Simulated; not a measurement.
The input, for the program:

```yaml
crystal:
  periodic: [false, false, false]
  atoms:
    - {symbol: Na, position_ang: [0.000000, 0.000000, 0.000000]}
    - {symbol: H, position_ang: [0.000000, 0.000000, -2.348769]}
    - {symbol: H, position_ang: [0.000000, 0.000000, 2.348769]}
basis:
  gaussian: {orbitals: cc-pVTZ}
total_charge: -1
correlation: {method: sc_nevpt2, electrons: outside_noble_gas, active_space: {window: {electrons: 2, orbitals: 2}, states: [{multiplicity: 1, irrep: Sigma, weights: [1]}]}}
scf: {lower_state_search: full}
```

```sh
$ dft run in.yaml --threads 1 --pin off --events-out ev --progress --plain --max-ram 2393MiB
```

Q: One thing in this input was set wrong on purpose, beside settings that are merely unusual. What is the gravest fault, and what does the program do?

A: Irrep not in the group. How the run ends: stopped by an error.
```
664 factors; integrals over basis functions are off by at most 2.3e-7 eV
mean field evaluation 1: about -4433.8619 eV, gradient 4.2e0 eV
mean field evaluation 2: about -4433.8735 eV, gradient 4.2e0 eV
mean field evaluation 4: about -4434.0405 eV, gradient 2.0e-1 eV
mean field evaluation 8: about -4434.0409 eV, gradient 7.6e-7 eV
mean field -4434.04093577 eV, -162.9479988887 hartree, gradient 5.1e-6 eV, S^2 0.000000; 0 other end points of the search recorded, 0 dependent functions left out
reference -4434.04093577 eV, -162.9479988887 hartree; 7, 7 occupied and 55, 55 virtual orbitals, 664 factors
Error: the irrep Sigma is not accepted for these orbitals, which take Ag, B3u, B2u, B1g, B1u, B2g, B3g, Au, or 1 to 8
```

Cost: the run behind this (3 atoms in its input) lasted 0.3 s of wall time on one thread of AMD EPYC 7B13. The host was shared with other jobs. The program was a development build.
